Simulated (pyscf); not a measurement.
F–WH₂(F)(F)–F + H₂ → HF + F–WH₃(F)–F, a four-centre exchange (singlet surface; F–W, H–H broken, F–H, H–W formed). PySCF, gas phase, ωB97X-D3(BJ)/def2-SVP geometries. Energies in eV from the separated reactants.

Small-basis levels: PySCF, no dispersion term, spherical d functions. 

**Question.** Quick MP2/6-31G*+LANL2DZ single points give ΔE‡ = 2.08 eV and ΔE = +2.13 eV. What does ωB97M-D3(BJ)/def2-TZVP give, and how far is the quick result from it?

**Answer.** ωB97M-D3(BJ)/def2-TZVP gives ΔE‡ = 1.15 eV and ΔE = +1.21 eV. MP2/6-31G*+LANL2DZ lies 0.93 eV over it in the barrier and 0.93 eV over it in the reaction energy, so on this step it does not hold to within 0.13 eV. ωB97M-D3(BJ)/def2-TZVP has limits of its own. On the product side the descent ends in an adduct with a F–W contact, 0.65 eV under the separated species and 0.54 eV under the saddle at ωB97X-D3(BJ)/def2-TZVP. At ωB97M-D3(BJ) the saddle lies under the separated products, which points to a path from their complex (located at ωB97X-D3(BJ) alone), and parting the products costs more than the saddle. What is counted as broken (F–W) persists as a longer contact in the product adduct; parting that adduct is a step of its own. At the saddle there is also a short H–W contact that neither side keeps. The same reactants can also swap hydrogen atoms between W–H and H₂, which gives back the same two species, over a lower barrier (+0.72 eV at ωB97M-D3(BJ)/def2-TZVP, against +1.15 eV here). One saddle was located; it need not be the lowest between these sides. In the def2 sets elements past Kr carry core potentials, without spin-orbit coupling.
